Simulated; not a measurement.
# Structure relaxation of HfSiW

Level of theory: DFT PBE, scalar-relativistic, plane waves, PAW. Cutoff 420 eV, Γ-centred k mesh, Gaussian smearing, no spin polarisation in the final step.

HfSiW was placed on the sites of a reported KLiTe cell (P4/nmm, No. 129), with Hf in place of K, Si in place of Li, W in place of Te, at a guessed volume.

```xyz
6
Lattice="3.9789 0.0000 0.0000 0.0000 3.9789 0.0000 0.0000 0.0000 6.3453" Properties=species:S:1:pos:R:3 pbc="T T T"
Hf    1.9894    0.0000    4.2514
Hf    0.0000    1.9894    2.0940
Si    0.0000    0.0000    0.0000
Si    1.9894    1.9894    0.0000
W     1.9894    0.0000    1.3046
W     0.0000    1.9894    5.0407
```

Cell and atoms relax at zero pressure; the relaxation can't lower the symmetry of the start. After a coarse first stage the cell is made exact in the group found at 0.06 Å.

The zero of energy is the elements' standard structures at the same level; no fitted shifts are applied.

**Question.** Which crystal results?

**Answer.** It keeps P4/nmm (No. 129), but not the shape of the type it started on. Conventional cell: a = 3.496 Å, c = 8.642 Å. Hf is coordinated by 4 W at 2.87 Å and 4 Hf at 3.13 Å (next W at 3.39 Å); Si has 4 Si at 2.47 Å and 4 W at 2.58 Å; W is coordinated by 4 Si at 2.58 Å and 4 Hf at 2.87 Å (next Hf at 3.39 Å).

Space group P4/nmm:1 (No. 129). a = 3.496 Å, b = 3.496 Å, c = 8.642 Å, α = 90.00°, β = 90.00°, γ = 90.00°
| atom | site | symmetry | x | y | z |
| --- | --- | --- | --- | --- | --- |
| Hf | 2c | 4mm | 0.5000 | 0.0000 | 0.6114 |
| Si | 2a | -4m2 | 0.0000 | 0.0000 | 0.0000 |
| W | 2c | 4mm | 0.5000 | 0.0000 | 0.2190 |

**Question.** What are its volume, energy, density and gap?

**Answer.** The volume per atom is 17.60 Å³ and the density is 12.28 g/cm³. The energy over the elements is 0.05 eV/atom and the gap on the 10×10×6 mesh is 0 eV (a metal).

The final run used a 10×10×6 mesh on its 6-atom cell and 0.10 eV smearing. The k mesh leaves about 4 meV/atom of noise in metals. Spin–orbit coupling is left out. Symmetry constrained the relaxation, so the result can be a saddle point.

Cost: 4 runs of about 5.8 core-minutes in all, on Arm Neoverse V2 (shared hosts).